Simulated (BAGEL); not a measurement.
**C3H4N+ (SMILES C[c+]1cn1): levels of theory compared**

We compute a comparison of 4 runs (B3LYP/6-31G*, B3LYP/6-311+G**, PBE0/6-311+G**, RI-MP2/6-311+G**) of C3H4N+. 

The calculation is run with BAGEL 1.2.2.

1 further run of the same task is left out (it didn't finish).

## Step 1: The system as given

C3H4N+ has 8 atoms, charge +1, and is taken as a singlet. SMILES: `C[c+]1cn1`. The coordinates come from a GFN2-xTB relaxation.

Bond lengths: C1–C2 1.407 Å, C2–C3 1.382 Å, C2–N4 1.359 Å, C3–N4 1.311 Å, C1–H5 1.100 Å, C1–H6 1.089 Å, C1–H7 1.101 Å, C3–H8 1.071 Å. Some angles: C1–C2–C3 156.5°, C1–C2–N4 146.4°, C3–C2–N4 57.2°, C2–C3–N4 60.5°, C2–N4–C3 62.3°, C2–C1–H5 109.5°, C2–C1–H6 113.8°, C2–C1–H7 108.8°, C2–C3–H8 155.5°, N4–C3–H8 144.0°.

## Step 2: A single-point energy at B3LYP/6-31G(d) (density fitting with qzvpp-jkfit, spherical functions) (run 1)

input.json

```json
{ "bagel": [

{
  "title": "molecule",
  "basis": "6-31gs.json",
  "df_basis": "qzvpp-jkfit",
  "angstrom": true,
  "geometry": [
    { "atom": "C", "xyz": [   -0.029300,    1.083700,   -0.249950 ] },
    { "atom": "C", "xyz": [   -0.053410,   -0.312140,   -0.071340 ] },
    { "atom": "C", "xyz": [    0.132190,   -1.506960,    0.597180 ] },
    { "atom": "N", "xyz": [   -0.361320,   -1.517410,   -0.617630 ] },
    { "atom": "H", "xyz": [   -1.021060,    1.429270,   -0.578080 ] },
    { "atom": "H", "xyz": [    0.314900,    1.633020,    0.625600 ] },
    { "atom": "H", "xyz": [    0.595890,    1.319560,   -1.125450 ] },
    { "atom": "H", "xyz": [    0.422120,   -2.129050,    1.419670 ] }
  ]
},
{
  "title": "ks",
  "xc_func": "b3lyp",
  "charge": 1
},
{
  "title": "print",
  "file": "orbitals.molden",
  "orbitals": true
}

]}
```

The basis set 6-31G* is read from a file made from the Basis Set Exchange's data (not shown).

The run is started by

```
$ BAGEL_NUM_THREADS=1 BAGEL input.json > input.out
```

The program printed:

```text
* using 1 threads per process

  ===============================================================
  ===============================================================

  *** Geometry ***

  { "atom" : "C", "xyz" : [     -0.055369,      2.047896,     -0.472337 ] },
  { "atom" : "C", "xyz" : [     -0.100930,     -0.589859,     -0.134813 ] },
  { "atom" : "C", "xyz" : [      0.249803,     -2.847742,      1.128507 ] },
[... 4 lines of this table left out ...]
  { "atom" : "H", "xyz" : [      0.797691,     -4.023321,      2.682787 ] },

  Number of auxiliary basis functions:      374

  Since a DF basis is specified, we compute 2- and 3-index integrals:
    o Being stored without compression. Storage requirement is 0.012 GB

  Number of basis functions:       64
  Number of electrons      :       29

    * METHOD: MOLECULE                             0.10

  *** Kohn-Sham DFT ***

    * Removing 14672 points whose weight is below 1.00e-10
    * Grid points: 104576

  === Nuclear Repulsion ===
   103.7855755167

       - DIIS with orbital gradients will be used.

  === KS iteration (b3lyp / 6-31gs.json) ===
      0       -138.06459041          0.18160628           0.18
      1       -114.05180666          0.17335174           0.17
      2       -134.55189138          0.20476280           0.17
[... 19 lines of this table left out ...]
     22       -171.08611095          0.00000001           0.17
    * SCF iteration converged.

    * Permanent dipole moment:
           (   -0.341245,    -0.240423,    -0.762035) a.u.

    * METHOD: KS                                   4.39

    * METHOD: PRINT                                0.01

  ===============================================================
```

It took 4.8 s on 1 thread of Arm Neoverse V2, shared host; peak memory 0.31 GiB.

## Step 3: A single-point energy at B3LYP/6-311+G(d,p) (density fitting with qzvpp-jkfit) (run 2)

input.json

```json
{ "bagel": [

{
  "title": "molecule",
  "basis": "6-311+gss.json",
  "df_basis": "qzvpp-jkfit",
  "angstrom": true,
  "geometry": [
    { "atom": "C", "xyz": [      -0.029300,       1.083700,      -0.249950 ] },
    { "atom": "C", "xyz": [      -0.053410,      -0.312140,      -0.071340 ] },
    { "atom": "C", "xyz": [       0.132190,      -1.506960,       0.597180 ] },
    { "atom": "N", "xyz": [      -0.361320,      -1.517410,      -0.617630 ] },
    { "atom": "H", "xyz": [      -1.021060,       1.429270,      -0.578080 ] },
    { "atom": "H", "xyz": [       0.314900,       1.633020,       0.625600 ] },
    { "atom": "H", "xyz": [       0.595890,       1.319560,      -1.125450 ] },
    { "atom": "H", "xyz": [       0.422120,      -2.129050,       1.419670 ] }
  ]
},

{
  "title": "ks",
  "xc_func": "b3lyp",
  "charge": 1
},

{
  "title": "print",
  "file": "orbitals.molden",
  "orbitals": true
}

]}
```

The basis set 6-311+G** is read from a file made from the Basis Set Exchange's data (not shown).

The run is started by

```
$ BAGEL_NUM_THREADS=1 BAGEL input.json > input.out
```

The program printed:

```text
* using 1 threads per process

  ===============================================================
  ===============================================================

  *** Geometry ***

  { "atom" : "C", "xyz" : [     -0.055369,      2.047896,     -0.472337 ] },
  { "atom" : "C", "xyz" : [     -0.100930,     -0.589859,     -0.134813 ] },
  { "atom" : "C", "xyz" : [      0.249803,     -2.847742,      1.128507 ] },
[... 4 lines of this table left out ...]
  { "atom" : "H", "xyz" : [      0.797691,     -4.023321,      2.682787 ] },

  Number of auxiliary basis functions:      374

  Since a DF basis is specified, we compute 2- and 3-index integrals:
    o Being stored without compression. Storage requirement is 0.038 GB

  Number of basis functions:      112
  Number of electrons      :       29

    * METHOD: MOLECULE                             0.15

  *** Kohn-Sham DFT ***

    * Removing 14672 points whose weight is below 1.00e-10
    * Grid points: 104576

  === Nuclear Repulsion ===
   103.7855755167

       - DIIS with orbital gradients will be used.

  === KS iteration (b3lyp / 6-311+gss.json) ===
      0       -124.71375147          0.18780206           0.31
      1       -112.86398035          0.17472115           0.30
      2       -130.82807306          0.18211466           0.30
[... 18 lines of this table left out ...]
     21       -171.13255949          0.00000001           0.30
    * SCF iteration converged.

    * Permanent dipole moment:
           (   -0.344151,    -0.265302,    -0.767789) a.u.

    * METHOD: KS                                   7.22

    * METHOD: PRINT                                0.02

  ===============================================================
```

It took 7.8 s on 1 thread of Arm Neoverse V2, shared host; peak memory 0.52 GiB.

Run 3 isn't shown in full; the table further down has it.

## Step 4: A single-point energy at RI-MP2/6-311+G(d,p) (density fitting with qzvpp-jkfit) (run 4)

job.json

```json
{ "bagel": [

{
  "title": "molecule",
  "basis": "6-311+gss.json",
  "df_basis": "qzvpp-jkfit",
  "angstrom": "true",
  "geometry": [
    { "atom": "C", "xyz": [   -0.029300,    1.083700,   -0.249950 ] },
    { "atom": "C", "xyz": [   -0.053410,   -0.312140,   -0.071340 ] },
    { "atom": "C", "xyz": [    0.132190,   -1.506960,    0.597180 ] },
    { "atom": "N", "xyz": [   -0.361320,   -1.517410,   -0.617630 ] },
    { "atom": "H", "xyz": [   -1.021060,    1.429270,   -0.578080 ] },
    { "atom": "H", "xyz": [    0.314900,    1.633020,    0.625600 ] },
    { "atom": "H", "xyz": [    0.595890,    1.319560,   -1.125450 ] },
    { "atom": "H", "xyz": [    0.422120,   -2.129050,    1.419670 ] }
  ]
},
{ "title": "hf", "charge": 1 },
{ "title": "mp2", "charge": 1, "ncore": 4 }

]}
```

The basis set 6-311+G** is read from a file made from the Basis Set Exchange's data (not shown).

The run is started by

```
$ BAGEL_NUM_THREADS=1 BAGEL job.json > job.out
```

The program printed:

```text
* using 1 threads per process

  ===============================================================
  ===============================================================

  *** Geometry ***

  { "atom" : "C", "xyz" : [     -0.055369,      2.047896,     -0.472337 ] },
  { "atom" : "C", "xyz" : [     -0.100930,     -0.589859,     -0.134813 ] },
  { "atom" : "C", "xyz" : [      0.249803,     -2.847742,      1.128507 ] },
[... 4 lines of this table left out ...]
  { "atom" : "H", "xyz" : [      0.797691,     -4.023321,      2.682787 ] },

[... 23 lines left out ...]
    * SCF iteration converged.
[... 1 line left out ...]
    * Permanent dipole moment:
[... 2 lines left out ...]
    * METHOD: HF                                   0.69

  *** RHF ***

  === Nuclear Repulsion ===
   103.7855755167

      * DIIS with orbital gradients will be used.

  === RHF iteration (6-311+gss.json) ===
      0       -170.07283279          0.00000000           0.03
    * SCF iteration converged.

    * Permanent dipole moment:
           (   -0.368976,    -0.147579,    -0.855607) a.u.

  === DF-MP2 calculation ===

    * freezing 4 orbitals
    * 3-index integral transformation done
    * assembly done

      MP2 correlation energy:   -0.5531448240      0.03

      MP2 total energy:       -170.6259776159

    * METHOD: MP2                                  0.12

  ===============================================================
```

Wall time 1.1 s (1 thread of Arm Neoverse V2, shared host); peak memory 0.12 GiB.

## Step 5: The series

| run | level | frozen core orbitals | energy (Eh) | HOMO energy (eV) | LUMO energy (eV) | HOMO–LUMO gap (eV) | wall time |
| --- | --- | --- | --- | --- | --- | --- | --- |
| 1 | B3LYP/6-31G* (density fitting with qzvpp-jkfit, spherical functions) | – | -171.086111 | -15.13 | -8.62 | 6.52 | 4.8 s |
| 2 | B3LYP/6-311+G** (density fitting with qzvpp-jkfit) | – | -171.132559 | -15.25 | -8.78 | 6.47 | 7.8 s |
| 3 | PBE0/6-311+G** (density fitting with qzvpp-jkfit) | – | -170.925736 | -15.47 | -8.48 | 6.98 | 7.5 s |
| 4 | RI-MP2/6-311+G** (density fitting with qzvpp-jkfit) | 4 | -170.625978 | – | – | – | 1.1 s |

## Step 6: Results

| quantity | value |
| --- | --- |
| run 4: total energy | -170.62598 Eh |
| run 4: correlation energy (4 core orbitals frozen) | -553.1 mEh |

**Reading.** Over runs 1, 2, 3 the HOMO–LUMO gap runs from 6.47 eV (B3LYP/6-311+G**) to 6.98 eV (PBE0/6-311+G**). Totals of different functionals can't be ranked against each other. All runs together took 21 s, the longest 7.8 s.
